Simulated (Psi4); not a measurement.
# One shape, several levels: doublet BNH3Cl−

We compute a comparison of 3 runs (U-r2SCAN/aug-cc-pVDZ, UPBE0/aug-cc-pVDZ, UTPSS/aug-cc-pVDZ) of doublet BNH3Cl−. 

The calculation is run with Psi4 1.11.

1 further run of the same task is left out (set aside as unsound or not needed). Runs told in other sessions of the task aren't counted.

## 1. The system as given

The species is BNH3Cl− (6 atoms), meant as a doublet with charge -1. As SMILES of the parent species, `NBCl`. Geometry: relaxed at PBE0-D4/def2-TZVP. That shape belongs to the parent species and isn't relaxed for this state.

Bond lengths: N1–B2 1.383 Å, B2–Cl3 1.768 Å, N1–H4 1.005 Å, N1–H5 1.006 Å, B2–H6 1.191 Å. Angles: N1–B2–Cl3 119.7°, N1–B2–H6 121.5°, Cl3–B2–H6 118.8°, B2–N1–H4 122.2°, B2–N1–H5 123.2°, H4–N1–H5 114.7°.

## 2. Energy and forces at U-r2SCAN/aug-cc-pVDZ (run 1)

File input.inp:

```
memory 2200 MB

molecule mol {
  -1 2
  N     -0.395600    -0.007800    -0.658000
  B      0.369600    -0.158900     0.483700
  Cl     0.529900     1.189300     1.616000
  H     -0.511800    -0.749300    -1.326600
  H     -0.878600     0.844500    -0.888200
  H      0.928800    -1.181900     0.727100
  units angstrom
  symmetry c1
  no_reorient
  no_com
}

set {
  reference            uks
  puream               true
  e_convergence        1e-09
  d_convergence        1e-08
  scf_type             pk
  dft_radial_points    99
  dft_spherical_points 590
  maxiter              100
}

e, wfn = gradient("r2scan/aug-cc-pVDZ", return_wfn=True)
```

Started as:

```console
$ psi4 -n 1 input.inp input.out
```

input.out:

```text
[...]
  Running in c1 symmetry.
[...]
  Nuclear repulsion =   85.398153537645058
[...]
  Multiplicity = 2
[...]
  Nalpha       = 17
  Nbeta        = 16
[...]
    Number of basis functions: 100
[...]
   @UKS iter   1:  -540.92347507542547    2.27397e-01   1.08481e-02 ADIIS/DIIS
[...]
   @UKS iter  16:  -541.61094130815638   -3.06954e-12   7.40989e-09 DIIS
[...]
   @S^2 Observed:                7.501320701E-01
[...]
  @UKS Final Energy:  -541.61094130815638
   => Energetics <=
    Nuclear Repulsion Energy =             85.3981535376450580
    One-Electron Energy =                -918.4049816190206457
    Two-Electron Energy =                 331.7872190547982427
    DFT Exchange-Correlation Energy =     -40.3913322815789826
    Empirical Dispersion Energy =           0.0000000000000000
    VV10 Nonlocal Energy =                  0.0000000000000000
    Total Energy =                       -541.6109413081563844
  UHF NO Occupations:
  HONO-2 :   15  A 1.9999848
  HONO-1 :   16  A 1.9999769
[...]
  -Total Gradient:
     Atom            X                  Y                   Z
    ------   -----------------  -----------------  -----------------
       1       -0.007959559406    -0.001562010677    -0.013912444406
       2        0.004430857353     0.009519464118     0.013356778285
       3       -0.002573643002    -0.010560330844    -0.011015501055
       4        0.002684498199     0.008841186956     0.010065353966
       5        0.005789122365    -0.007313452216     0.004649829784
       6       -0.002268612735     0.001901565934    -0.002442833254
[...]
```

Run time: 67 s. Hardware: 1 thread of Intel Xeon 6975P-C (Granite Rapids), shared host; peak memory 1.3 GiB.

## 3. The energy at UPBE0/aug-cc-pVDZ (run 2)

File bclh3n.py:

```python
import psi4

psi4.set_memory(2200000000)
psi4.set_num_threads(1)
psi4.core.set_output_file('output.dat', False)

molecule = psi4.geometry("""
-1 2
N     -0.74757565    -0.01473986    -1.24343979
B      0.69844278    -0.30027748     0.91406053
Cl     1.00136587     2.24745128     3.05379742
H     -0.96716183    -1.41597179    -2.50691068
H     -1.66031337     1.59587371    -1.67845474
H      1.75517762    -2.23346731     1.37401987
units au
symmetry c1
no_reorient
no_com
""")

psi4.set_options({
    'reference': 'uks',
    'puream': True,
    'e_convergence': 1e-09,
    'd_convergence': 1e-08,
    'scf_type': 'pk',
    'dft_radial_points': 99,
    'dft_spherical_points': 590,
    'maxiter': 100,
})

energy_value = psi4.energy('pbe0/aug-cc-pVDZ')
print(f'total energy {energy_value:.8f} hartree = {energy_value * 27.211386:.5f} eV')
```

Started as:

```console
$ python bclh3n.py
```

output.dat:

```text
[...]
  Running in c1 symmetry.
[...]
  Nuclear repulsion =   85.398153575896458
[...]
  Multiplicity = 2
[...]
  Nalpha       = 17
  Nbeta        = 16
[...]
    Number of basis functions: 100
[...]
   @UKS iter   1:  -540.87067025968145    8.06197e-02   9.77339e-03 DIIS/ADIIS
[...]
   @UKS iter  17:  -541.44211533442410   -2.16005e-11   4.81921e-09 DIIS
[...]
   @S^2 Observed:                7.500559831E-01
[...]
  @UKS Final Energy:  -541.44211533442410
   => Energetics <=
    Nuclear Repulsion Energy =             85.3981535758964583
    One-Electron Energy =                -918.4230198111279151
    Two-Electron Energy =                 322.0003944104682887
    DFT Exchange-Correlation Energy =     -30.4176435096609019
    Empirical Dispersion Energy =           0.0000000000000000
    VV10 Nonlocal Energy =                  0.0000000000000000
    Total Energy =                       -541.4421153344241020
  UHF NO Occupations:
  HONO-2 :   15  A 1.9999947
  HONO-1 :   16  A 1.9999859
[...]
 Multipole Moments:
 ------------------------------------------------------------------------------------
     Multipole            Electronic (a.u.)      Nuclear  (a.u.)        Total (a.u.)
 ------------------------------------------------------------------------------------
 L = 1.  Multiply by 2.5417464519 to convert [e a0] to [Debye]
 Dipole X            :        -12.9523381           14.4101066            1.4577684
 Dipole Y            :        -34.4366005           34.5485399            0.1119395
 Dipole Z            :        -42.5126021           44.9694347            2.4568327
 Magnitude           :                                                    2.8589589
[...]
```

On the terminal:

```text
total energy -541.44211533 hartree = -14733.39040 eV
```

Run time: 31 s. Hardware: 1 thread of Intel Xeon 6975P-C (Granite Rapids), shared host; peak memory 0.97 GiB.

## 4. The energy at UTPSS/aug-cc-pVDZ (run 3)

File bclh3n.xyz:

```xyz
6
BClH3N
N     -0.395600    -0.007800    -0.658000
B      0.369600    -0.158900     0.483700
Cl     0.529900     1.189300     1.616000
H     -0.511800    -0.749300    -1.326600
H     -0.878600     0.844500    -0.888200
H      0.928800    -1.181900     0.727100
```

File bclh3n_ase.py:

```python
import numpy as np
from ase.calculators.psi4 import Psi4
from ase.io import read

atoms = read('bclh3n.xyz')
calc = Psi4(atoms=atoms, method='tpss', basis='aug-cc-pVDZ', memory='2200MB', num_threads=1, charge=-1, multiplicity=2, label='psi4-calc', reference='uks')
calc.psi4.set_options({'puream': True, 'e_convergence': 1e-09, 'd_convergence': 1e-08, 'scf_type': 'pk', 'dft_radial_points': 99, 'dft_spherical_points': 590, 'maxiter': 100})
atoms.calc = calc

print(f'energy: {atoms.get_potential_energy():.6f} eV')
```

Started as:

```console
$ python bclh3n_ase.py
```

psi4-calc.dat:

```text
[...]
  Running in c1 symmetry.
[...]
  Nuclear repulsion =   85.398153537645072
[...]
  Multiplicity = 2
[...]
  Nalpha       = 17
  Nbeta        = 16
[...]
    Number of basis functions: 100
[...]
   @UKS iter   1:  -540.97222181382563    2.99914e-01   1.13596e-02 DIIS/ADIIS
[...]
   @UKS iter  17:  -541.72693405032896   -5.68434e-12   6.61720e-09 DIIS
[...]
   @S^2 Observed:                7.502186583E-01
[...]
  @UKS Final Energy:  -541.72693405032896
   => Energetics <=
    Nuclear Repulsion Energy =             85.3981535376450722
    One-Electron Energy =                -918.3895567935960571
    Two-Electron Energy =                 331.7780227574499463
    DFT Exchange-Correlation Energy =     -40.5135535518278687
    Empirical Dispersion Energy =           0.0000000000000000
    VV10 Nonlocal Energy =                  0.0000000000000000
    Total Energy =                       -541.7269340503289641
  UHF NO Occupations:
  HONO-2 :   15  A 1.9999587
  HONO-1 :   16  A 1.9999575
[...]
 Multipole Moments:
 ------------------------------------------------------------------------------------
     Multipole            Electronic (a.u.)      Nuclear  (a.u.)        Total (a.u.)
 ------------------------------------------------------------------------------------
 L = 1.  Multiply by 2.5417464519 to convert [e a0] to [Debye]
 Dipole X            :          3.4498682           -1.5168329            1.9330353
 Dipole Y            :          3.7414746           -2.5325794            1.2088952
 Dipole Z            :          8.0101569           -4.0964306            3.9137264
 Magnitude           :                                                    4.5293826
[...]
```

The script printed:

```text
energy: -14741.140722 eV
```

Run time: 64 s. Hardware: 1 thread of Intel Xeon 6975P-C (Granite Rapids), shared host; peak memory 1.3 GiB.

## 5. Overview of the runs

```
run                 level      task  energy (Eh)  HOMO energy (eV)  LUMO energy (eV)   ⟨S²⟩  wall time
  1  U-r2SCAN/aug-cc-pVDZ  gradient  -541.610941              1.86              2.33  0.750       67 s
  2     UPBE0/aug-cc-pVDZ    energy  -541.442115              1.48              2.59  0.750       31 s
  3     UTPSS/aug-cc-pVDZ    energy  -541.726934              1.85              2.11  0.750       64 s
```

## 6. What came out

```
                                 quantity          value
                      run 3: total energy  -541.72693 Eh
run 3: HOMO energy (highest over α and β)        1.85 eV
 run 3: LUMO energy (lowest over α and β)        2.11 eV
                              run 3: ⟨S²⟩          0.750
```

**Reading.** Totals of different functionals can't be ranked against each other. In all runs the HOMO lies above zero, from self-interaction, a short basis or an electron that isn't bound. All runs together took 2.7 min, the longest 67 s.
